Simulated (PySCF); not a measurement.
Excitations are Tamm–Dancoff values on a coarser integration grid.

Z-matrix (Å, degrees):
```
O
C 1 1.3391
O 2 1.2008 1 125.69
H 2 1.1003 3 125.34 1 180.00
C 1 1.4415 2 114.72 4 180.00
H 5 1.0867 1 105.52 2 180.00
H 5 1.0904 6 110.95 1 -119.24
H 5 1.0904 6 110.95 7 -121.51
```
Charge 0, spin multiplicity 1.

Q: What HOMO–LUMO gap, T1 excitation (TDA) and S1 excitation (TDA) does r2SCAN-D4/def2-TZVPD (PySCF) give?

A: 
```
Item                   Value
-------------------  -------
HOMO–LUMO gap        6.08 eV
T1 excitation (TDA)  5.49 eV
S1 excitation (TDA)  6.16 eV
```
